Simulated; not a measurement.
# Nudged elastic band run: CH₈Si₂

Input file:

```yaml
crystal:
  periodic: [false, false, false]
  atoms:
    - { symbol: Si, position_ang: [-0.485553, -0.028471, 0.717141] }
    - { symbol: Si, position_ang: [1.56321, -0.969237, 0.029156] }
    - { symbol: C, position_ang: [-1.250839, 1.05629, -0.639347] }
    - { symbol: H, position_ang: [-1.414753, 0.473634, -1.568057] }
    - { symbol: H, position_ang: [-1.426445, -1.149292, 1.083853] }
    - { symbol: H, position_ang: [-0.249016, 0.787473, 1.964016] }
    - { symbol: H, position_ang: [2.535771, 0.110824, -0.371717] }
    - { symbol: H, position_ang: [2.187764, -1.780743, 1.134098] }
    - { symbol: H, position_ang: [1.356388, -1.87212, -1.160449] }
    - { symbol: H, position_ang: [-0.587742, 1.911212, -0.880826] }
    - { symbol: H, position_ang: [-2.228786, 1.46023, -0.307767] }
basis:
  gaussian: { orbitals: def2-SVP }
hamiltonian:
  xc: pbe
neb:
  order_check: false
  images: 5
  f_tol: 0.05
  max_iterations: 60
  final_atoms:
    - { symbol: Si, position_ang: [-1.50461514, 0.2380174, 1.46687982] }
    - { symbol: Si, position_ang: [1.80779804, -0.69366405, -0.90763724] }
    - { symbol: C, position_ang: [-1.51790215, 0.98693911, -0.08470123] }
    - { symbol: H, position_ang: [1.43929295, 0.58703602, -1.59886115] }
    - { symbol: H, position_ang: [-2.05948694, -1.13064299, 1.70231449] }
    - { symbol: H, position_ang: [-0.93858915, 0.90804517, 2.67799511] }
    - { symbol: H, position_ang: [3.10525998, -1.20690666, -1.47388025] }
    - { symbol: H, position_ang: [1.980295, -0.44801221, 0.56522373] }
    - { symbol: H, position_ang: [0.73772626, -1.7250099, -1.1275097] }
    - { symbol: H, position_ang: [-1.10803983, 1.99586203, -0.24942174] }
    - { symbol: H, position_ang: [-1.94174004, 0.48813608, -0.97030083] }
  initial_path:
    images:
      - { positions_ang: [[-0.485553, -0.028471, 0.717141], [1.56321, -0.969237, 0.029156], [-1.250839, 1.05629, -0.639347], [-1.414753, 0.473634, -1.568057], [-1.426445, -1.149292, 1.083853], [-0.249016, 0.787473, 1.964016], [2.535771, 0.110824, -0.371717], [2.187764, -1.780743, 1.134098], [1.356388, -1.87212, -1.160449], [-0.587742, 1.911212, -0.880826], [-2.228786, 1.46023, -0.307767]] }
      - { positions_ang: [[-0.55429705, -0.0041156, 0.86670429], [1.47789206, -0.93011662, -0.05156422], [-1.15906364, 1.00505243, -0.59937508], [-0.89703553, 0.42510497, -1.41324316], [-1.55421527, -1.04141815, 1.23608262], [-0.33547412, 0.86149848, 2.06063646], [2.42187775, 0.15179501, -0.46527037], [2.19203411, -1.77430874, 0.93226931], [1.17988464, -1.80235951, -1.22014965], [-0.67318058, 1.93242771, -0.77445158], [-2.09842337, 1.17624003, -0.57153761]] }
      - { positions_ang: [[-0.62304109, 0.0202398, 1.01626757], [1.39257412, -0.89099624, -0.13228445], [-1.06728828, 0.95381486, -0.55940317], [-0.37931806, 0.37657593, -1.25842933], [-1.68198555, -0.93354431, 1.38831224], [-0.42193224, 0.93552396, 2.15725693], [2.3079845, 0.19276603, -0.55882373], [2.19630421, -1.76787449, 0.73044063], [1.00338129, -1.73259901, -1.27985029], [-0.75861916, 1.95364341, -0.66807717], [-1.96806074, 0.89225005, -0.83530823]] }
      - { positions_ang: [[-0.69178514, 0.04459519, 1.16583086], [1.30725618, -0.85187586, -0.21300467], [-0.97551292, 0.9025773, -0.51943125], [0.13839941, 0.3280469, -1.10361549], [-1.80975582, -0.82567046, 1.54054186], [-0.50839036, 1.00954944, 2.25387739], [2.19409124, 0.23373704, -0.6523771], [2.20057432, -1.76144023, 0.52861194], [0.82687793, -1.66283852, -1.33955094], [-0.84405774, 1.97485912, -0.56170275], [-1.83769812, 0.60826008, -1.09907884]] }
      - { positions_ang: [[-0.96272847, 0.10906926, 1.26618051], [1.47410347, -0.79913859, -0.44454886], [-1.15630933, 0.9306979, -0.37452125], [0.57203059, 0.4143766, -1.26869738], [-1.89299952, -0.92732797, 1.59446607], [-0.65178996, 0.97571469, 2.39524996], [2.49781416, -0.24647752, -0.92621148], [2.12714788, -1.32363089, 0.54081587], [0.79716071, -1.68356231, -1.26887053], [-0.93205177, 1.98186009, -0.45760908], [-1.87237876, 0.56821874, -1.05615284]] }
      - { positions_ang: [[-1.2336718, 0.17354333, 1.36653017], [1.64095075, -0.74640132, -0.67609305], [-1.33710574, 0.9588185, -0.22961124], [1.00566177, 0.50070631, -1.43377927], [-1.97624323, -1.02898548, 1.64839028], [-0.79518956, 0.94187993, 2.53662254], [2.80153707, -0.72669209, -1.20004587], [2.05372144, -0.88582155, 0.5530198], [0.76744349, -1.7042861, -1.19819012], [-1.0200458, 1.98886106, -0.35351541], [-1.9070594, 0.52817741, -1.01322684]] }
      - { positions_ang: [[-1.50461514, 0.2380174, 1.46687982], [1.80779804, -0.69366405, -0.90763724], [-1.51790215, 0.98693911, -0.08470123], [1.43929295, 0.58703602, -1.59886115], [-2.05948694, -1.13064299, 1.70231449], [-0.93858915, 0.90804517, 2.67799511], [3.10525998, -1.20690666, -1.47388025], [1.980295, -0.44801221, 0.56522373], [0.73772626, -1.7250099, -1.1275097], [-1.10803983, 1.99586203, -0.24942174], [-1.94174004, 0.48813608, -0.97030083]] }
```

Run as:

```bash
$ dft run input.yaml --threads 2 --pin off --max-ram 3072MiB --backend cpu --events-out ev --progress --plain --runs-dir out
```

Output, in part (warnings, iteration lines, the closing report on the highest movable image, with atoms numbered from 0):

```
NEB end point (image 0): max|allowed force component| = 4.063e-3 eV/Å (the criterion of neb.relax_end_points is 1.000e-2)
NEB end point (image 6): max|allowed force component| = 1.052e-2 eV/Å (the criterion of neb.relax_end_points is 1.000e-2)
NEB iter   1: max|band force component| = 8.142e0 eV/Å  barrier→ = 7.2106 eV  barrier← = 4.9016 eV  Δτ_max = 0.1992 Å  (216 SCF iters)
NEB iter   2: max|band force component| = 2.523e0 eV/Å  barrier→ = 4.6188 eV  barrier← = 2.3098 eV  Δτ_max = 0.2000 Å  (141 SCF iters)
NEB iter   3: max|band force component| = 1.769e0 eV/Å  barrier→ = 3.4262 eV  barrier← = 1.1172 eV  Δτ_max = 0.1979 Å  (134 SCF iters)
NEB iter   4: max|band force component| = 7.424e-1 eV/Å  barrier→ = 2.8874 eV  barrier← = 0.5783 eV  Δτ_max = 0.1996 Å  (133 SCF iters)
NEB iter   5: max|band force component| = 5.778e-1 eV/Å  barrier→ = 2.6969 eV  barrier← = 0.3878 eV  Δτ_max = 0.1465 Å  (131 SCF iters)
NEB iter   6: max|band force component| = 1.819e0 eV/Å  barrier→ = 2.9349 eV  barrier← = 0.6259 eV  CI = image 3  Δτ_max = 0.2000 Å  (133 SCF iters)
NEB iter   7: max|band force component| = 4.409e-1 eV/Å  barrier→ = 2.6312 eV  barrier← = 0.3222 eV  CI = image 4  Δτ_max = 0.2000 Å  (133 SCF iters)
NEB iter   8: max|band force component| = 1.742e0 eV/Å  barrier→ = 2.7131 eV  barrier← = 0.4041 eV  CI = image 3  Δτ_max = 0.2000 Å  (126 SCF iters)
NEB iter   9: max|band force component| = 1.090e0 eV/Å  barrier→ = 2.6407 eV  barrier← = 0.3317 eV  CI = image 4  Δτ_max = 0.2000 Å  (133 SCF iters)
NEB iter  10: max|band force component| = 5.059e-1 eV/Å  barrier→ = 2.7076 eV  barrier← = 0.3986 eV  CI = image 4  Δτ_max = 0.1983 Å  (130 SCF iters)
NEB iter  11: max|band force component| = 1.286e0 eV/Å  barrier→ = 3.0507 eV  barrier← = 0.7416 eV  CI = image 3  Δτ_max = 0.2000 Å  (133 SCF iters)
NEB iter  12: max|band force component| = 1.946e0 eV/Å  barrier→ = 2.9305 eV  barrier← = 0.6214 eV  CI = image 3  Δτ_max = 0.2000 Å  (132 SCF iters)
NEB iter  13: max|band force component| = 1.789e0 eV/Å  barrier→ = 2.7605 eV  barrier← = 0.4515 eV  CI = image 4  Δτ_max = 0.1988 Å  (134 SCF iters)
NEB iter  14: max|band force component| = 8.234e-1 eV/Å  barrier→ = 2.7747 eV  barrier← = 0.4656 eV  CI = image 4  Δτ_max = 0.1980 Å  (130 SCF iters)
NEB iter  15: max|band force component| = 1.094e0 eV/Å  barrier→ = 2.8951 eV  barrier← = 0.5861 eV  CI = image 3  Δτ_max = 0.2000 Å  (132 SCF iters)
NEB iter  16: max|band force component| = 7.940e-1 eV/Å  barrier→ = 2.7249 eV  barrier← = 0.4158 eV  CI = image 4  Δτ_max = 0.1981 Å  (131 SCF iters)
NEB iter  17: max|band force component| = 1.053e0 eV/Å  barrier→ = 2.8764 eV  barrier← = 0.5674 eV  CI = image 3  Δτ_max = 0.2000 Å  (133 SCF iters)
NEB iter  18: max|band force component| = 1.214e0 eV/Å  barrier→ = 2.6183 eV  barrier← = 0.3092 eV  CI = image 4  Δτ_max = 0.1993 Å  (132 SCF iters)
NEB iter  19: max|band force component| = 1.112e0 eV/Å  barrier→ = 3.0145 eV  barrier← = 0.7054 eV  CI = image 3  Δτ_max = 0.2000 Å  (131 SCF iters)
NEB iter  20: max|band force component| = 1.502e0 eV/Å  barrier→ = 2.6009 eV  barrier← = 0.2918 eV  CI = image 3  Δτ_max = 0.2000 Å  (138 SCF iters)
NEB iter  21: max|band force component| = 3.321e0 eV/Å  barrier→ = 3.3875 eV  barrier← = 1.0784 eV  CI = image 3  Δτ_max = 0.2000 Å  (125 SCF iters)
NEB iter  22: max|band force component| = 3.781e0 eV/Å  barrier→ = 4.6012 eV  barrier← = 2.2921 eV  CI = image 3  Δτ_max = 0.1899 Å  (140 SCF iters)
NEB iter  23: max|band force component| = 2.717e0 eV/Å  barrier→ = 4.9303 eV  barrier← = 2.6213 eV  CI = image 3  Δτ_max = 0.2000 Å  (139 SCF iters)
NEB iter  24: max|band force component| = 2.711e0 eV/Å  barrier→ = 4.5809 eV  barrier← = 2.2719 eV  CI = image 3  Δτ_max = 0.2000 Å  (136 SCF iters)
NEB iter  25: max|band force component| = 2.311e0 eV/Å  barrier→ = 4.1969 eV  barrier← = 1.8879 eV  CI = image 3  Δτ_max = 0.2000 Å  (132 SCF iters)
NEB iter  26: max|band force component| = 1.706e0 eV/Å  barrier→ = 3.9686 eV  barrier← = 1.6595 eV  CI = image 3  Δτ_max = 0.2000 Å  (131 SCF iters)
NEB iter  27: max|band force component| = 8.975e-1 eV/Å  barrier→ = 3.9620 eV  barrier← = 1.6530 eV  CI = image 3  Δτ_max = 0.2000 Å  (133 SCF iters)
NEB iter  28: max|band force component| = 4.596e-1 eV/Å  barrier→ = 3.9690 eV  barrier← = 1.6599 eV  CI = image 3  Δτ_max = 0.1231 Å  (136 SCF iters)
NEB iter  29: max|band force component| = 4.866e-1 eV/Å  barrier→ = 3.9169 eV  barrier← = 1.6078 eV  CI = image 3  Δτ_max = 0.0623 Å  (131 SCF iters)
NEB iter  30: max|band force component| = 4.598e-1 eV/Å  barrier→ = 3.8984 eV  barrier← = 1.5894 eV  CI = image 3  Δτ_max = 0.1246 Å  (132 SCF iters)
NEB iter  31: max|band force component| = 3.607e-1 eV/Å  barrier→ = 3.8658 eV  barrier← = 1.5568 eV  CI = image 3  Δτ_max = 0.1816 Å  (130 SCF iters)
NEB iter  32: max|band force component| = 2.583e-1 eV/Å  barrier→ = 3.8283 eV  barrier← = 1.5193 eV  CI = image 3  Δτ_max = 0.0914 Å  (131 SCF iters)
NEB iter  33: max|band force component| = 2.305e-1 eV/Å  barrier→ = 3.8129 eV  barrier← = 1.5039 eV  CI = image 3  Δτ_max = 0.0912 Å  (131 SCF iters)
NEB iter  34: max|band force component| = 2.235e-1 eV/Å  barrier→ = 3.8029 eV  barrier← = 1.4938 eV  CI = image 3  Δτ_max = 0.0912 Å  (131 SCF iters)
NEB iter  35: max|band force component| = 1.604e-1 eV/Å  barrier→ = 3.7983 eV  barrier← = 1.4893 eV  CI = image 3  Δτ_max = 0.0910 Å  (132 SCF iters)
NEB iter  36: max|band force component| = 1.211e-1 eV/Å  barrier→ = 3.8031 eV  barrier← = 1.4940 eV  CI = image 3  Δτ_max = 0.0907 Å  (130 SCF iters)
NEB iter  37: max|band force component| = 1.195e-1 eV/Å  barrier→ = 3.7949 eV  barrier← = 1.4859 eV  CI = image 3  Δτ_max = 0.0455 Å  (127 SCF iters)
NEB iter  38: max|band force component| = 9.198e-2 eV/Å  barrier→ = 3.7930 eV  barrier← = 1.4839 eV  CI = image 3  Δτ_max = 0.0454 Å  (135 SCF iters)
NEB iter  39: max|band force component| = 4.929e-2 eV/Å  barrier→ = 3.7924 eV  barrier← = 1.4834 eV  CI = image 3  Δτ_max = 0.0000 Å  (269 SCF iters)
Total energy: -16902.84746266 eV, -621.1681870911 hartree
Atom 0 at    -0.791171     0.234824     0.783510 Å, force    -0.004225    -0.000686     0.002005 eV/Å
Atom 1 at     1.467931    -0.999869    -0.230408 Å, force     0.004354     0.002094    -0.001266 eV/Å
Atom 2 at    -1.586210     1.336559    -0.357104 Å, force     0.017290     0.029069    -0.009656 eV/Å
Atom 3 at     0.009080     0.295779    -0.606178 Å, force    -0.017524     0.007830    -0.002569 eV/Å
Atom 4 at    -1.365947    -1.123402     1.066375 Å, force     0.000145     0.007292    -0.007184 eV/Å
Atom 5 at     0.011201     0.803178     1.916396 Å, force     0.002505    -0.000957    -0.000729 eV/Å
Atom 6 at     2.573778    -0.152706    -0.807227 Å, force     0.002141     0.001368     0.003170 eV/Å
Atom 7 at     1.952194    -1.591968     1.074473 Å, force    -0.001717    -0.005937     0.004354 eV/Å
Atom 8 at     1.157250    -2.120247    -1.189200 Å, force    -0.001242    -0.000146    -0.004151 eV/Å
Atom 9 at    -1.201125     2.361463    -0.482766 Å, force    -0.000832    -0.011342     0.006456 eV/Å
Atom 10 at    -2.226984     0.956189    -1.167770 Å, force    -0.000894    -0.028584     0.009570 eV/Å
Dipole moment:     0.010454    -0.039041     0.083967 e Å
```

The run converged. Neighbouring images differ by up to 3.2 eV, so the band resolves the path poorly. A vibrational analysis at the climbing image gives one clearly imaginary mode, 1195i cm⁻¹: a first-order saddle point. The orbitals stay closed-shell, which can raise the energy where a bond breaks towards radicals; this wasn't checked here.

Final band (atoms are numbered from 1 in the order of the input):

```csv
image,path coordinate (Å),energy (eV),Si1–Si2 (Å),C3–H4 (Å),Si2–H4 (Å)
0,0.00,0.00,2.36,1.11,3.67
1,1.02,0.04,2.36,1.11,3.39
2,2.05,0.61,2.42,1.12,2.72
3,3.07,3.79,2.77,1.92,1.99
4,4.90,2.37,3.87,3.28,1.51
5,6.73,2.33,4.05,3.82,1.50
6,8.56,2.31,4.18,3.35,1.50
```

Time of the run: 3.2 min on 2 threads of Intel(R) Xeon(R) CPU @ 2.80GHz (Skylake/Cascade Lake), with other jobs on the host, peak memory 0.15 GiB.
